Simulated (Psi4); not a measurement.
# revPBE/cc-pVTZ run of BH2Cl (SMILES [H]B([H])Cl)

Aim: the vertical singlet–triplet gap of BH2Cl at revPBE/cc-pVTZ, from 2 runs. 

The results are computed with Psi4 1.11.

## Step 1: The system as given

The species is BH2Cl (4 atoms), meant as a singlet with charge 0. As SMILES, `[H]B([H])Cl`. The coordinates come from a GFN2-xTB relaxation.

Bond lengths: B1–Cl4 1.673 Å, B1–H2 1.172 Å, B1–H3 1.172 Å. Angles: H2–B1–Cl4 119.1°, H3–B1–Cl4 119.0°, H2–B1–H3 121.9°.

## Step 2: Energy and gradient at revPBE/cc-pVTZ

Contents of bclh2.json:

```json
{
 "schema_name": "qcschema_input",
 "schema_version": 1,
 "molecule": {
  "schema_name": "qcschema_molecule",
  "schema_version": 2,
  "symbols": ["B", "H", "H", "Cl"],
  "geometry": [0.13097692, 0.21622246, -0.00077479, 2.34343047, 0.13364143, 0.02936634, -0.96778544, 2.13839519, -0.03581031, -1.50664084, -2.48827798, 0.00723765],
  "molecular_charge": 0,
  "molecular_multiplicity": 1,
  "fix_symmetry": "c1",
  "fix_com": true,
  "fix_orientation": true
 },
 "driver": "gradient",
 "model": {
  "method": "revpbe",
  "basis": "cc-pVTZ"
 },
 "keywords": {
  "reference": "rks",
  "puream": true,
  "e_convergence": 1e-09,
  "d_convergence": 1e-08,
  "scf_type": "pk",
  "dft_radial_points": 99,
  "dft_spherical_points": 590
 }
}
```

Run with:

```sh
$ psi4 --qcschema bclh2.json -n 1 --memory 1600MB
```

stdout:

```text
[...]
  Running in c1 symmetry.
[...]
  Nuclear repulsion =   38.958045599719050
[...]
  Multiplicity = 1
[...]
  Nalpha       = 12
  Nbeta        = 12
[...]
    Number of basis functions: 92
[...]
   @RKS iter   1:  -486.03559030798613   -1.06659e-01   5.46720e-03 DIIS/ADIIS
[...]
   @RKS iter   9:  -486.19700684716679   -1.89118e-10   9.20818e-09 DIIS
[...]
    Orbital Energies [Eh]
    ---------------------
    Doubly Occupied:
       1A   -100.729126     2A     -9.204080     3A     -7.019476
       4A     -7.016986     5A     -7.012579     6A     -6.557605
       7A     -0.788608     8A     -0.472059     9A     -0.366102
      10A     -0.362972    11A     -0.331529    12A     -0.262767
[...]
  @RKS Final Energy:  -486.19700684716679
   => Energetics <=
    Nuclear Repulsion Energy =             38.9580455997190498
    One-Electron Energy =                -746.5605131584616174
    Two-Electron Energy =                 254.3665487748805560
    DFT Exchange-Correlation Energy =     -32.9610880633048566
    Empirical Dispersion Energy =           0.0000000000000000
    VV10 Nonlocal Energy =                  0.0000000000000000
    Total Energy =                       -486.1970068471667901
[...]
 Multipole Moments:
 ------------------------------------------------------------------------------------
     Multipole            Electronic (a.u.)      Nuclear  (a.u.)        Total (a.u.)
 ------------------------------------------------------------------------------------
 L = 1.  Multiply by 2.5417464519 to convert [e a0] to [Debye]
 Dipole X            :         23.6132492          -23.5823646            0.0308845
 Dipole Y            :         38.9985158          -38.9475767            0.0509390
 Dipole Z            :         -0.1129311            0.1127221           -0.0002089
 Magnitude           :                                                    0.0595708
[...]
  -Total Gradient:
     Atom            X                  Y                   Z
    ------   -----------------  -----------------  -----------------
       1       -0.015045821183    -0.024910819904     0.000056078127
       2       -0.013371253570     0.000740449389    -0.000176719770
       3        0.006834793640    -0.011475815998     0.000220822882
       4        0.021581521868     0.035644936597    -0.000100170699
[...]
```

The result, in JSON:

```text
{
 "driver": "gradient",
 "model": {
  "method": "revpbe",
  "basis": "cc-pVTZ"
 },
 "success": true,
 "return_result": [-0.015045821183211544, -0.024910819904211845, 5.607812680029605e-05, -0.013371253569955333, 0.000740449388673679, -0.00017671976984420844, 0.006834793640396727, -0.011475815997699229, 0.0002208228821769919, 0.02158152186758383, 0.03564493659746826, -0.00010017069897398417],
 "properties": {
  "calcinfo_nbasis": 92,
  "calcinfo_nmo": 92,
  "calcinfo_nalpha": 12,
  "calcinfo_nbeta": 12,
  "calcinfo_natom": 4,
  "nuclear_repulsion_energy": 38.95804559971905,
  "return_energy": -486.1970068471668,
  "return_gradient": [-0.015045821183211544, -0.024910819904211845, 5.607812680029605e-05, -0.013371253569955333, 0.000740449388673679, -0.00017671976984420844, 0.006834793640396727, -0.011475815997699229, 0.0002208228821769919, 0.02158152186758383, 0.03564493659746826, -0.00010017069897398417],
  "scf_one_electron_energy": -746.5605131584616,
  "scf_two_electron_energy": 254.36654877488056,
  "scf_xc_energy": -32.96108806330486,
  "scf_dipole_moment": [0.0308845490282188, 0.050939020694706016, -0.00020892002503977714],
  "scf_total_energy": -486.1970068471668,
  "scf_total_gradient": [-0.015045821183211544, -0.024910819904211845, 5.607812680029605e-05, -0.013371253569955333, 0.000740449388673679, -0.00017671976984420844, 0.006834793640396727, -0.011475815997699229, 0.0002208228821769919, 0.02158152186758383, 0.03564493659746826, -0.00010017069897398417],
  "scf_iterations": 9
 }
}
```

Run time: 26 s. Hardware: 1 thread of Intel Xeon Platinum 8259CL at 2.50GHz (Skylake/Cascade Lake), shared host; peak memory 1.1 GiB.

## Step 3: The triplet, same level

Contents of job.py:

```python
import psi4

psi4.set_memory(1600000000)
psi4.set_num_threads(1)
psi4.core.set_output_file('psi4.out', False)

m = psi4.geometry("""
0 3
B      0.13097692     0.21622246    -0.00077479
H      2.34343047     0.13364143     0.02936634
H     -0.96778544     2.13839519    -0.03581031
Cl    -1.50664084    -2.48827798     0.00723765
units au
symmetry c1
""")

psi4.set_options({
    'basis': 'cc-pVTZ',
    'reference': 'uks',
    'puream': True,
    'e_convergence': 1e-09,
    'd_convergence': 1e-08,
    'scf_type': 'pk',
    'dft_radial_points': 99,
    'dft_spherical_points': 590,
    'maxiter': 200,
})

e, wfn = psi4.gradient("revpbe", molecule=m, return_wfn=True)
psi4.oeprop(wfn, "LOWDIN_CHARGES", "DIPOLE", "QUADRUPOLE", title="REVPBE")
print('gradient / Eh bohr^-1')
print(e.np.round(6))
print(f'energy = {wfn.energy():.10f} Eh')
for k, v in sorted(psi4.core.scalar_variables().items()):
    print(f'{k:45s} {v:18.10f}')
```

Run with:

```sh
$ python job.py
```

psi4.out (excerpt; [...] marks lines left out):

```text
[...]
  Running in c1 symmetry.
[...]
  Nuclear repulsion =   38.958045599719050
[...]
  Multiplicity = 3
[...]
  Nalpha       = 13
  Nbeta        = 11
[...]
    Number of basis functions: 92
[...]
   @UKS iter   1:  -485.69032556383098    2.38605e-01   7.69051e-03 ADIIS/DIIS
[...]
   @UKS iter  12:  -486.03887585348821   -1.38130e-11   8.40436e-09 DIIS
[...]
   @S^2 Observed:                2.003539922E+00
[...]
  @UKS Final Energy:  -486.03887585348821
   => Energetics <=
    Nuclear Repulsion Energy =             38.9580455997190498
    One-Electron Energy =                -745.9067331123944768
    Two-Electron Energy =                 253.8166442524341733
    DFT Exchange-Correlation Energy =     -32.9068325932469605
    Empirical Dispersion Energy =           0.0000000000000000
    VV10 Nonlocal Energy =                  0.0000000000000000
    Total Energy =                       -486.0388758534882072
[...]
  -Total Gradient:
     Atom            X                  Y                   Z
    ------   -----------------  -----------------  -----------------
       1       -0.002065349160    -0.003455036364     0.000027458774
       2       -0.027490933305    -0.007091708014    -0.000290288508
       3        0.006445452223    -0.027618055658     0.000377485823
       4        0.023110175191     0.038163721411    -0.000114645507
[...]
 Multipole Moments:
 ------------------------------------------------------------------------------------
     Multipole            Electronic (a.u.)      Nuclear  (a.u.)        Total (a.u.)
 ------------------------------------------------------------------------------------
 L = 1.  Multiply by 2.5417464519 to convert [e a0] to [Debye]
 Dipole X            :         -1.5054700            1.3494151           -0.1560550
 Dipole Y            :         -2.4863570            2.2287107           -0.2576462
 Dipole Z            :          0.0072177           -0.0063272            0.0008904
 Magnitude           :                                                    0.3012234
 L = 2.  Multiply by 1.3450342976 to convert [e a0^2] to [Debye ang]
 Quadrupole XX       :        -35.9201002           22.0073573          -13.9127429
 Quadrupole XY       :        -24.4726166           23.9727524           -0.4998643
[...]
```

Standard output:

```text
gradient / Eh bohr^-1
[[-2.0650e-03 -3.4550e-03  2.7000e-05]
 [-2.7491e-02 -7.0920e-03 -2.9000e-04]
 [ 6.4450e-03 -2.7618e-02  3.7700e-04]
 [ 2.3110e-02  3.8164e-02 -1.1500e-04]]
energy = -486.0388758535 Eh
CURRENT ENERGY                                   -486.0388758535
CURRENT REFERENCE ENERGY                         -486.0388758535
DD SOLVATION ENERGY                                 0.0000000000
DFT FUNCTIONAL TOTAL ENERGY                      -486.0388758535
DFT TOTAL ENERGY                                 -486.0388758535
DFT VV10 ENERGY                                     0.0000000000
DFT XC ENERGY                                     -32.9068325932
GRID ELECTRONS ALPHA                               13.0000000320
GRID ELECTRONS BETA                                11.0000000566
GRID ELECTRONS TOTAL                               24.0000000886
NUCLEAR REPULSION ENERGY                           38.9580455997
ONE-ELECTRON ENERGY                              -745.9067331124
PCM POLARIZATION ENERGY                             0.0000000000
PE ENERGY                                           0.0000000000
SCF ITERATION ENERGY                             -486.0388758535
SCF ITERATIONS                                     12.0000000000
SCF TOTAL ENERGY                                 -486.0388758535
TWO-ELECTRON ENERGY                               253.8166442524
XC GRID RADIAL POINTS                              99.0000000000
XC GRID SPHERICAL POINTS                          590.0000000000
XC GRID TOTAL POINTS                           222836.0000000000
```

Wall time 35 s (1 thread of Intel Xeon Platinum 8259CL at 2.50GHz (Skylake/Cascade Lake), shared host); peak memory 1.1 GiB.

## Step 4: What came out

Level: revPBE/cc-pVTZ.

```
                                        quantity          value
                           singlet: total energy  -486.19701 Eh
                          singlet: dipole moment         0.15 D
                            singlet: HOMO energy       -7.15 eV
                            singlet: LUMO energy       -2.56 eV
                          singlet: HOMO–LUMO gap        4.59 eV
               singlet: largest force on an atom     2.143 eV/Å
                           triplet: total energy  -486.03888 Eh
                          triplet: dipole moment         0.77 D
     triplet: HOMO energy (highest over α and β)       -3.14 eV
                                   triplet: ⟨S²⟩          2.004
               triplet: largest force on an atom     2.294 eV/Å
vertical energy of the triplet above the singlet       4.303 eV
```

At this shape the triplet lies 4.30 eV (99 kcal/mol) above the singlet. The largest force (singlet) is 2.14 eV/Å: the shape isn't a stationary point for this species at this level.
